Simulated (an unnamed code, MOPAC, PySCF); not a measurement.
CH4O (SMILES CO) and CH5N (SMILES CN) are pulled apart as rigid monomers along the line of their centres of mass, from the B3LYP-D3(BJ)/def2-TZVP minimum. Starting geometry (charge 0, multiplicity 1):
| atom | x (Å) | y (Å) | z (Å) |
|---|---|---|---|
| C | 0.7367 | 0.2766 | 0.2620 |
| O | 0.5017 | -0.9136 | 0.9811 |
| H | -0.1938 | 0.7666 | -0.0550 |
| H | 1.3031 | 0.0207 | -0.6346 |
| H | 1.3266 | 1.0048 | 0.8358 |
| H | 0.0076 | -0.6872 | 1.7961 |
| C | 0.5494 | 0.0527 | 4.2876 |
| N | -0.6630 | -0.2254 | 3.5094 |
| H | 1.0558 | 0.9183 | 3.8601 |
| H | 1.2278 | -0.7959 | 4.2023 |
| H | 0.3681 | 0.2491 | 5.3502 |
| H | -1.3044 | 0.5581 | 3.5417 |
| H | -1.1560 | -1.0288 | 3.8813 |

Interaction energies with rigid monomers; basis-set methods are counterpoise corrected unless marked otherwise.

Cores are frozen in the correlated methods. Rows in 6-31G* carry no dispersion term and start afresh at each structure (6-31G* with six Cartesian d functions). The state that AM1 reach isn't checked.

The values were computed with the unnamed code (Gaussian orbitals); MOPAC for AM1 (differences of heats of formation); PySCF for 6-31G* rows. Values without a source in brackets are computed.

| H6···N8 (Å) | AM1 (kcal/mol) | PBE/def2-TZVPPD (kcal/mol) | B3LYP/6-31G* (kcal/mol) | B3LYP/6-31G* (no counterpoise) (kcal/mol) | SCS-MP2/aug-cc-pVDZ (kcal/mol) |
|---|---|---|---|---|---|
| 1.71 | 3.22 | -6.57 | -5.98 | -8.26 | -4.50 |
| 1.90 | 0.15 | -7.48 | -7.42 | -9.23 | -6.07 |
| 2.17 | -1.00 | -6.72 | -6.92 | -8.26 | -5.97 |
| 2.64 | -1.48 | (withheld) | -4.53 | -5.57 | -4.16 |
| 3.39 | -0.81 | -1.96 | (withheld) | -2.48 | -1.95 |

### Question
What belongs in the gaps?

### Answer

- 2.64, PBE/def2-TZVPPD (kcal/mol): -4.38
- 3.39, B3LYP/6-31G* (kcal/mol): -1.94

The unnamed code is a quantum-chemistry and plane-wave program.
